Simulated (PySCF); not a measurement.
Input for PySCF: R-B3LYP/6-31G* on H2O (SMILES O), a point of a bond scan (R = 1.444 Å).

```python
from pyscf import gto, scf, dft, mp
from pyscf.data.elements import chemcore

mol = gto.M(
    atom='''
    O    -0.00055017    0.11688585    0.00000000
    H    -1.14393456   -0.76515925    0.00000000
    H     0.76720777   -0.46394262    0.00000000
    ''',
    basis='6-31g*',
    cart=True,
    charge=0, spin=0, verbose=3, max_memory=1800)
mf = dft.RKS(mol, xc='b3lyp')
mf.conv_tol = 1e-8
mf.max_cycle = 100
mf.kernel()
if not mf.converged:
    mf = mf.newton().run(mf.mo_coeff, mf.mo_occ)
```

Output:

```
converged SCF energy = -76.3260104783604
```

The calculation finished and met its thresholds.

Cost: very roughly 0.9 core-seconds.
